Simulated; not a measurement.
Constitutional and geometric isomers with formula C3H6O. Gas-phase values, no solvent. One relaxed conformer stands for each flexible species; it need not be the lowest. Strings in code marks are SMILES.

Quantity: electronic energy of isomers of C3H6O relative to `CC(C)=O`, in kJ/mol.

A: `CCC=O` (C–C–C–O torsion 124°)
B: `C/C=C/O` (C–C–O–H torsion 180°)
C: `C=COC` (C–C–O–C torsion 0°)
D: `C=C(C)O` (C–C–O–H torsion 0°)
E: `C/C=C\O` (C–C–O–H torsion 180°)
F: `C[C@@H]1CO1`

**Question.** Order them by electronic energy of isomers of C3H6O relative to `CC(C)=O` (lowest first) at the level frozen-core CCSD(T)/cc-pVDZ // B3LYP-D3(BJ)/def2-TZVP.

**Answer.** A (28.73 kJ/mol), D (61.6 kJ/mol), E (81.8 kJ/mol), B (85.6 kJ/mol), C (118.7 kJ/mol), F (132.1 kJ/mol)
